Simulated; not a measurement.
Input:

```yaml
crystal:
  periodic: [false, false, false]
  atoms:
    - { symbol: B, position_ang: [0.0, 0.0, 0.0] }
    - { symbol: Cl, position_ang: [0.0, 0.0, 2.11] }
    - { symbol: H, position_ang: [1.0305, 0.0, -0.595] }
    - { symbol: H, position_ang: [-1.0305, 0.0, -0.595] }
    - { symbol: H, position_ang: [0.0, 0.0, 3.78] }
magnetization:
  spin_polarized: true
  initial_magnetization: 1
basis:
  gaussian: { orbitals: def2-SVP }
hamiltonian:
  xc: pbe
relax:
  f_tol: 0.15
  max_steps: 25
  restrain:
    - { distance: [1, 4], at: 2.57, k: 30.0 }
    - { distance: [0, 1], at: 1.86, k: 30.0 }
output:
  orbitals: {}
```

Run as:

```bash
$ dft run input.yaml --threads 1 --pin off --max-ram 2048MiB --backend cpu --events-out ev --progress --plain --runs-dir out
```

Hardware: 1 thread of Arm Neoverse V1, on a shared host.

Roughly how long does this run take, and how much memory?

8.3 s, with a peak of 0.11 GiB, for 5 ionic steps.
